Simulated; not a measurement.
Species: boron atom, B (charge 0, doublet).

Parts of the frozen-core correlation energy in def2-SVP (unnamed code hartree). Frozen orbitals: 1; correlated occupied orbitals by spin: 2 and 1; virtual: 11 and 12. UHF or UKS for open shells. No spin-orbit coupling. No relativistic terms.

```csv
term,value
reference (HF),-24.50055
MP2 opposite-spin,…
MP2 same-spin,…
CCSD correlation,…
(T),-0.00085
CCSDT minus CCSD(T),-0.00034
T1 diagnostic,0.011
largest doubles amplitude,0.138
<S^2> of the reference,0.756
```

Problem. Complete the blanks.

Solution. 
- MP2 opposite-spin, value: -0.03355
- MP2 same-spin, value: -0.00232
- CCSD correlation, value: -0.05690
